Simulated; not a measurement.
Insertion of a multiple bond into an element–hydrogen or element–carbon bond (the π bond opens)

Start structure (C2H7Al, singlet), relaxed at PBE0-D4/def2-TZVP:

Al1  (-0.011, -1.235, 0.660)
H2  (0.994, -1.910, -0.382)
H3  (-1.562, -1.566, 0.515)
H4  (0.582, -0.759, 2.059)
C5  (-0.425, 1.144, -0.011)
C6  (0.422, 0.654, -0.924)
H7  (-0.066, 1.639, 0.885)
H8  (-1.499, 1.098, -0.154)
H9  (1.496, 0.736, -0.806)
H10  (0.068, 0.197, -1.842)
(Å)

The step: C₂H₄ (C=C) + AlH₃ → C₂H₇Al ([CH3][CH2][AlH2]); bonds formed: Al1–C5, H2–C6; bonds broken: Al1–H2. Program: an electronic-structure code. Basis: def2-TZVPP and def2-QZVPP. Cores are frozen in the correlated methods. Extrapolation: Hartree–Fock as exp(−7.88 √X), correlation as X^−2.97. Energies below are by CCSD(T) at an estimated basis limit (MP2 extrapolated from triple and quadruple zeta, plus CCSD(T) − MP2 in triple zeta).

Question: What are the electronic barrier and the energy of the step, from the start structure to the end structure? (An estimate is asked for; the value comes from the calculation.)

Answer: The calculation gives: Barrier 0.505 eV; step energy -0.884 eV (downhill); reverse barrier, their difference, 1.390 eV. Barrier and step energy count from the start structure, the reverse barrier from the end structure.

The saddle point: One imaginary mode of 683i cm⁻¹.
| pair | start (Å) | saddle (Å) | end (Å) |
| --- | --- | --- | --- |
| Al1–C5 | 2.51 | 2.15 | 1.96 |
| H2–C6 | 2.68 | 1.76 | 1.09 |
| Al1–H2 | 1.60 | 1.66 | 3.20 |

Zero-point energy (harmonic, PBE0-D4): ZPE is 1.992 eV at the start and 2.000 eV at the saddle, so the barrier goes from 0.505 to 0.514 eV.

The T1 diagnostic stays at or below 0.016. The start structure is not quite a true minimum (one mode of 84i cm⁻¹).

Labels in which every atom is bracketed show which atoms are joined, not bond orders.

For scale, one of the runs: CCSD(T)/def2-TZVPP, 202 basis functions, launched by `dft run in.yaml --threads 2 --pin off --events-out ev --progress --plain --max-ram 4352MiB`. The run took 43 s on 2 CPU threads of an Arm Neoverse V1 (shared host), with 2.4 GiB of host memory at its peak.
